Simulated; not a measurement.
Born–Oppenheimer molecular dynamics of CH5OSi (8 atoms, charge -1, multiplicity 1). It starts at the highest image of a converged band, a first-order saddle point between two minima.

Level of theory: RKS PBE/def2-SVP.

```
ensemble                      : NVE (velocity Verlet)
time step                     : 0.5 fs
steps asked                   : 200
starting velocities drawn for : 100 K
seed                          : 4140
```

Frames 1 fs apart, positions in Å.

Velocities at 15 fs (Å/ps):

```
C -2.18 0.32 1.50
Si 3.51 2.86 -3.67
O 0.23 -4.79 -0.53
H -4.17 5.63 -8.45
H 3.35 -5.20 7.78
H -9.97 9.23 -4.96
H -10.47 -1.89 16.82
H -54.39 -15.10 81.73
```

```xyz
8
Properties=species:S:1:pos:R:3 time_fs=15 energy_less_start_eV=-0.554 T=814
C -0.528 0.751 -0.469
Si 0.682 -0.538 0.169
O -0.036 -1.708 1.172
H -1.242 0.277 -1.162
H -0.041 1.618 -0.989
H -1.135 1.152 0.376
H 1.604 0.469 0.987
H 0.482 -2.172 0.318
8
Properties=species:S:1:pos:R:3 time_fs=16 energy_less_start_eV=-0.794 T=1118
C -0.531 0.752 -0.467
Si 0.686 -0.535 0.165
O -0.035 -1.713 1.172
H -1.247 0.283 -1.172
H -0.038 1.611 -0.981
H -1.146 1.162 0.371
H 1.591 0.467 1.005
H 0.423 -2.191 0.407
8
Properties=species:S:1:pos:R:3 time_fs=17 energy_less_start_eV=-0.879 T=1229
C -0.534 0.753 -0.465
Si 0.691 -0.532 0.160
O -0.036 -1.719 1.172
H -1.253 0.289 -1.183
H -0.034 1.603 -0.972
H -1.159 1.176 0.366
H 1.575 0.464 1.026
H 0.360 -2.224 0.502
8
Properties=species:S:1:pos:R:3 time_fs=18 energy_less_start_eV=-0.905 T=1273
C -0.539 0.755 -0.463
Si 0.697 -0.528 0.155
O -0.037 -1.723 1.173
H -1.258 0.297 -1.195
H -0.029 1.595 -0.963
H -1.173 1.191 0.359
H 1.556 0.461 1.051
H 0.305 -2.288 0.582
8
Properties=species:S:1:pos:R:3 time_fs=19 energy_less_start_eV=-1.211 T=1655
C -0.545 0.756 -0.461
Si 0.704 -0.524 0.149
O -0.040 -1.726 1.177
H -1.261 0.306 -1.205
H -0.022 1.588 -0.956
H -1.188 1.207 0.350
H 1.532 0.458 1.079
H 0.268 -2.396 0.631
8
Properties=species:S:1:pos:R:3 time_fs=20 energy_less_start_eV=-1.379 T=1868
C -0.552 0.758 -0.458
Si 0.712 -0.520 0.143
O -0.044 -1.727 1.183
H -1.262 0.318 -1.213
H -0.012 1.583 -0.951
H -1.203 1.225 0.340
H 1.503 0.454 1.110
H 0.239 -2.529 0.664
8
Properties=species:S:1:pos:R:3 time_fs=21 energy_less_start_eV=-1.225 T=1676
C -0.561 0.761 -0.454
Si 0.720 -0.517 0.136
O -0.048 -1.728 1.188
H -1.260 0.331 -1.220
H 0.000 1.580 -0.947
H -1.217 1.242 0.327
H 1.472 0.450 1.143
H 0.208 -2.654 0.703
8
Properties=species:S:1:pos:R:3 time_fs=22 energy_less_start_eV=-1.022 T=1419
C -0.571 0.763 -0.451
Si 0.729 -0.513 0.129
O -0.052 -1.732 1.193
H -1.256 0.345 -1.226
H 0.013 1.578 -0.944
H -1.231 1.260 0.313
H 1.436 0.445 1.178
H 0.169 -2.748 0.755
8
Properties=species:S:1:pos:R:3 time_fs=23 energy_less_start_eV=-0.957 T=1335
C -0.581 0.766 -0.447
Si 0.739 -0.510 0.122
O -0.056 -1.737 1.197
H -1.252 0.360 -1.231
H 0.026 1.575 -0.941
H -1.245 1.278 0.298
H 1.397 0.440 1.215
H 0.124 -2.800 0.822
8
Properties=species:S:1:pos:R:3 time_fs=24 energy_less_start_eV=-1.064 T=1472
C -0.592 0.769 -0.443
Si 0.749 -0.508 0.115
O -0.060 -1.745 1.201
H -1.248 0.374 -1.238
H 0.037 1.570 -0.937
H -1.259 1.295 0.284
H 1.355 0.435 1.253
H 0.073 -2.807 0.900
8
Properties=species:S:1:pos:R:3 time_fs=25 energy_less_start_eV=-1.258 T=1717
C -0.603 0.773 -0.439
Si 0.759 -0.506 0.108
O -0.064 -1.754 1.204
H -1.246 0.386 -1.248
H 0.046 1.563 -0.931
H -1.272 1.312 0.271
H 1.311 0.428 1.290
H 0.021 -2.772 0.984
8
Properties=species:S:1:pos:R:3 time_fs=26 energy_less_start_eV=-1.291 T=1752
C -0.613 0.778 -0.435
Si 0.769 -0.504 0.101
O -0.067 -1.765 1.207
H -1.246 0.397 -1.260
H 0.052 1.553 -0.923
H -1.287 1.328 0.260
H 1.265 0.420 1.325
H -0.031 -2.710 1.069
```

Of the whole run (100 fs, mean temperature of the second half 1070 K): The conserved energy stayed within 1.4 meV per atom of its start (net change 0.19 meV per atom), so the integration is sound. The kinetic energy rose, since the run started high on the potential surface and went downhill. A run of 0.1 ps of so small a system gives no equilibrium averages. The orbitals stay closed-shell, which can raise the energy where a bond breaks towards radicals; this wasn't checked here. Limits of this set-up: an anion without diffuse functions.

The run took 6.9 min on 1 thread of AMD EPYC (Zen 3), on a shared host, peak memory 0.13 GiB.
